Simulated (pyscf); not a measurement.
Single points on ωB97X-D3(BJ)/def2-SVP structures (PySCF, gas phase).

Task: For the elementary gas-phase step O=W(=O)(OH)–OH (SMILES [O]=[W](=[O])([OH])[OH]) + H₂ (SMILES [H][H]) → O=WH(OH)(OH)–OH (SMILES [O]=[WH]([OH])([OH])[OH]) (singlet surface; H–H broken, H–O, H–W formed), what barrier and reaction energy does ωB97M-D3(BJ)/def2-TZVP give, measured from the separated reactants?

Result: ΔE‡ = 35.9 kcal/mol, ΔE = +4.4 kcal/mol. Zero-point energy shifts the barrier by +3.2 kcal/mol. It is an addition across a multiple bond or ene-type step, with an imaginary mode of 1605i cm⁻¹. One saddle was located; it need not be the lowest between these sides. Elements past Kr carry the def2 core potentials, without spin-orbit coupling.
